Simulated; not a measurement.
Basis-set extrapolation for C₂H₄ClNO, SMILES `C/N=C(/O)Cl` (PBE0-D4/def2-TZVP geometry, frozen core, the Gaussian-basis code of the program). Multiplicity 1, RHF reference.

```tsv
	def2-TZVPP	def2-QZVPP
HF	-666.958504	-666.980668
MP2 correlation	-0.960569	-1.034943
CCSD(T) correlation	-1.034061	not run
```

Energies in hartree. Use E(X) = E(∞) + A·exp(−7.88·√X) for Hartree–Fock and E(X) = E(∞) + B·X^(−2.97) for correlation, with X = 3 and 4, and add CCSD(T) minus MP2 of the smaller set to the MP2 limit.

Problem. What is the CCSD(T) energy at the basis-set limit?

Solution. HF limit: -666.980668 + (-0.022164) × 0.13774 = -666.98372. MP2 limit: -1.034943 + (-0.074374) × 0.74074 = -1.09003. Higher-order term: -1.034061 − (-0.960569) = -0.07349. Total: -668.14724 hartree, 97.1 kcal/mol below CCSD(T)/def2-TZVPP.

Wall-clock times of runs on this molecule (9 atoms): PBE0-D4/def2-TZVPP single point, 4.3 s; CCSD(T)/def2-TZVPP single point, 3.2 min. They ran on 2 threads of Arm Neoverse V2. The hosts were shared with other jobs. The program was a development build.
